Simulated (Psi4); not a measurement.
# UOMP2.5/heavy-aug-cc-pVDZ (density fitting, density fitting for correlation) run of HNC (hydrogen isocyanide)

What is the energy change on altering one bond length of HNC (hydrogen isocyanide) at UOMP2.5/heavy-aug-cc-pVDZ (density fitting, density fitting for correlation)? 

The calculation is run with Psi4 1.11.

5 further runs of the same task are left out: 2 that didn't finish, 3 set aside as unsound or not needed.

### Step 1. The molecule

HNC has 3 atoms, charge 0, and is taken as a singlet. As SMILES, `[C-]#[NH+]`. The shape is that of a GFN2-xTB optimisation.

Bond lengths: C1–N2 1.158 Å, N2–H3 0.998 Å. Angles: C1–N2–H3 180.0°.

### Step 2. The energy at UOMP2.5/heavy-aug-cc-pVDZ (density fitting, density fitting for correlation)

File chn.dat:

```
memory 1600 MB

molecule m {
  0 1
  C     -0.621730     0.881050    -0.240870
  N      0.030280    -0.042450     0.011770
  H      0.591450    -0.838600     0.229100
  no_reorient
  no_com
}

set globals {
  reference uhf
  freeze_core true
  mp_type df
  scf_type df
}

result, w = energy("omp2.5/heavy-aug-cc-pVDZ", return_wfn=True)
```

On the command line:

```console
$ psi4 -n 1 chn.dat chn.out
```

chn.out:

```text
[...]
  Running in c1 symmetry.
[...]
  Nuclear repulsion =   24.371096219078090
[...]
  Multiplicity = 1
[...]
  Nalpha       = 7
  Nbeta        = 7
[...]
    Number of basis functions: 51
[...]
   @DF-UHF iter   1:   -92.84252973276926   -8.40302e-01   4.85797e-03 ADIIS/DIIS
[...]
   @DF-UHF iter   9:   -92.87125012203201   -1.14539e-11   7.34901e-09 DIIS
[...]
   @S^2 Observed:                3.019806627E-14
[...]
    Orbital Energies [Eh]
    ---------------------
    Alpha Occupied:
       1A    -15.615450     2A    -11.304070     3A     -1.276035
       4A     -0.879340     5A     -0.524772     6A     -0.524772
       7A     -0.488790
    Alpha Virtual:
       8A      0.059131     9A      0.102882    10A      0.102882
      11A      0.122471    12A      0.153601    13A      0.155282
      14A      0.155283    15A      0.243899    16A      0.243899
      17A      0.281487    18A      0.317378    19A      0.457720
      20A      0.457720    21A      0.544463    22A      0.611065
      23A      0.611065    24A      0.641395    25A      0.680260
[...]
  @DF-UHF Final Energy:   -92.87125012203201
   => Energetics <=
    Nuclear Repulsion Energy =             24.3710962190780904
    One-Electron Energy =                -173.2582330930315777
    Two-Electron Energy =                  56.0158867519214851
    Total Energy =                        -92.8712501220320092
  UHF NO Occupations:
  HONO-2 :    5  A 2.0000000
  HONO-1 :    6  A 2.0000000
[...]
 Multipole Moments:
 ------------------------------------------------------------------------------------
     Multipole            Electronic (a.u.)      Nuclear  (a.u.)        Total (a.u.)
 ------------------------------------------------------------------------------------
 L = 1.  Multiply by 2.5417464519 to convert [e a0] to [Debye]
 Dipole X            :          6.1835260           -5.5311717            0.6523543
 Dipole Y            :         -8.7684854            7.8434028           -0.9250826
 Dipole Z            :          2.3951198           -2.1424392            0.2526806
 Magnitude           :                                                    1.1598239
[...]
	Warning: cc_lambda option is changed to TRUE
	For this residual convergence, default PCG convergence is:     1.00e-07
[...]
	DF-SCS-MP2 Total Energy (a.u.)     :   -93.14587986667617
	DF-SOS-MP2 Total Energy (a.u.)     :   -93.14315131495789
[...]
	DF-MP2 Total Energy (a.u.)         :   -93.15133697011267
[...]
	DF-MP3 Total Energy (a.u.)         :   -93.16016392032041
[...]
	DF-MP3 Total Energy (a.u.)         :   -93.16705409561736
[...]
	DF-OMP2.5 Total Energy (a.u.)      :   -93.15919553277882
[...]
```

Wall time 20 s (1 thread of AMD EPYC 7B13 (Zen 3), shared host); peak memory 0.2 GiB.

### Step 3. The distorted shape

File input.dat:

```
memory 1.6 GB

molecule m {
  C     -0.752114     1.065725    -0.291391
  N      0.030280    -0.042450     0.011770
  H      0.591450    -0.838600     0.229100
  symmetry c1
  no_reorient
  no_com
}

set globals {
  reference uhf
  freeze_core true
  mp_type df
  scf_type df
  guess_mix true
}

e, wfn = energy("omp2.5/heavy-aug-cc-pVDZ", return_wfn=True)
print_variables()
```

On the command line:

```console
$ psi4 -i input.dat -o output.dat -n 1
```

output.dat:

```text
[...]
  Running in c1 symmetry.
[...]
  Nuclear repulsion =   21.030798239823177
[...]
  Multiplicity = 1
[...]
  Nalpha       = 7
  Nbeta        = 7
[...]
    Number of basis functions: 51
[...]
   @DF-UHF iter   1:   -92.75113031763806   -1.11843e+00   5.65094e-03 ADIIS/DIIS
[...]
   @DF-UHF iter  19:   -92.78807312186404   -1.05160e-12   7.97010e-09 DIIS
[...]
   @S^2 Observed:                2.388400588E-10
[...]
    Orbital Energies [Eh]
    ---------------------
    Alpha Occupied:
       1A    -15.635699     2A    -11.401054     3A     -1.178060
       4A     -0.849337     5A     -0.532596     6A     -0.459396
       7A     -0.459394
    Alpha Virtual:
       8A      0.065797     9A      0.076981    10A      0.076981
      11A      0.111086    12A      0.140546    13A      0.140547
      14A      0.153721    15A      0.209828    16A      0.209828
      17A      0.282431    18A      0.299028    19A      0.449961
      20A      0.449961    21A      0.478070    22A      0.573260
      23A      0.573260    24A      0.596572    25A      0.726185
[...]
  @DF-UHF Final Energy:   -92.78807312186404
   => Energetics <=
    Nuclear Repulsion Energy =             21.0307982398231772
    One-Electron Energy =                -166.6066679432886417
    Two-Electron Energy =                  52.7877965816014196
    Total Energy =                        -92.7880731218640449
  UHF NO Occupations:
  HONO-2 :    5  A 2.0000000
  HONO-1 :    6  A 2.0000000
[...]
 Multipole Moments:
 ------------------------------------------------------------------------------------
     Multipole            Electronic (a.u.)      Nuclear  (a.u.)        Total (a.u.)
 ------------------------------------------------------------------------------------
 L = 1.  Multiply by 2.5417464519 to convert [e a0] to [Debye]
 Dipole X            :          7.3999391           -7.0095120            0.3904271
 Dipole Y            :        -10.4914939            9.9373138           -0.5541801
 Dipole Z            :          2.8664462           -2.7152643            0.1511819
 Magnitude           :                                                    0.6945537
[...]
	Warning: cc_lambda option is changed to TRUE
	For this residual convergence, default PCG convergence is:     1.00e-07
[...]
	DF-SCS-MP2 Total Energy (a.u.)     :   -93.10008118200014
	DF-SOS-MP2 Total Energy (a.u.)     :   -93.09619897230007
[...]
	DF-MP2 Total Energy (a.u.)         :   -93.10784560140034
[...]
	DF-MP3 Total Energy (a.u.)         :   -93.10025106168054
[...]
	DF-MP3 Total Energy (a.u.)         :   -93.11398709199558
[...]
	DF-OMP2.5 Total Energy (a.u.)      :   -93.11091634627823
[...]
```

Run time: 17 s. Hardware: 1 thread of AMD EPYC 7B13 (Zen 3), shared host; peak memory 0.21 GiB.

### Step 4. Results

Level: UOMP2.5/heavy-aug-cc-pVDZ (density fitting, density fitting for correlation), 2 core orbitals frozen.

| quantity | value |
| --- | --- |
| first shape: total energy | -93.15920 Eh |
| first shape: HOMO energy (Hartree–Fock orbitals) | -13.30 eV |
| first shape: LUMO energy (Hartree–Fock orbitals) | 1.61 eV |
| first shape: HOMO–LUMO gap (Hartree–Fock orbitals) | 14.91 eV |
| first shape: correlation energy (2 core orbitals frozen) | -287.9 mEh |
| distorted shape: total energy | -93.11092 Eh |
| distorted shape: HOMO energy (Hartree–Fock orbitals) | -12.50 eV |
| distorted shape: LUMO energy (Hartree–Fock orbitals) | 1.79 eV |
| distorted shape: HOMO–LUMO gap (Hartree–Fock orbitals) | 14.29 eV |
| distorted shape: correlation energy (2 core orbitals frozen) | -322.8 mEh |
| energy change with the C1–N2 bond stretched from 1.158 to 1.390 Å | 1.314 eV |

What this shows: With the C1–N2 bond stretched from 1.158 to 1.390 Å the energy rises by 1.31 eV (127 kJ/mol). The first shape isn't relaxed at this level, so the change isn't measured from a minimum.
